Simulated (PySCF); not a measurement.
Theory: core-valence-separated Tamm–Dancoff BHandHLYP/aug-pcX-1 (pcseg-1 on H) in PySCF, non-relativistic, gas phase, PBE0-D3(BJ)/def2-SVP geometry. BHandHLYP without relativity tends to put these K edges a few eV too low, so spacings mean more than positions.

Main lines of an unknown, eV (oscillator strength): C K: 282.6 (0.226), 284.7 (0.028), 285.7 (0.056), 286.1 (0.039), 286.3 (0.043). Listed: the first five lines at most of each edge with a tenth or more of its strongest line's intensity; roots within 0.03 eV on the same or equivalent atoms are summed. Only the lowest roots were sought, and the top ones are left out.

Question: Which candidate gives them?
A. `c1c(C)cccc1`
B. `C[C@@]12C=C[C@H]3[C@@H]1[C@H]32`
C. `C1=C[C@H]2C=C[C@@H]1C2`
D. `C=CC#CC(=C)C`

Answer: C. 

- `C1=C[C@H]2C=C[C@@H]1C2`: C K: 282.6 (0.226), 284.7 (0.028), 285.7 (0.056), 286.1 (0.039), 286.3 (0.043). First C line listed at 282.6 eV, hole on the alkene CH carbon.
- `C[C@@]12C=C[C@H]3[C@@H]1[C@H]32`: C K: 282.6 (0.055), 282.7 (0.058), 285.4 (0.009), 285.5 (0.067), 285.7 (0.031). First C line listed at 282.6 eV, hole on the alkene CH carbon (1s→π*).
- `Cc1ccccc1`: C K: 283.0 (0.037), 283.0 (0.086), 283.1 (0.030), 283.1 (0.118), 283.2 (0.097). First C line listed at 283.0 eV, hole on the aromatic CH carbon (1s→π*).
- `C=CC#CC(=C)C`: C K: 282.1 (0.058), 282.2 (0.058), 282.9 (0.033), 283.0 (0.060), 283.1 (0.030). First C line listed at 282.1 eV, hole on the terminal =CH2 carbon (1s→π*).

One conformer each; other structures than these candidates weren't tested.

Time and hardware: 4 timed runs behind this (inputs of 15 atoms) needed 41 to 74 s of wall time each, on one thread (processor not recorded).
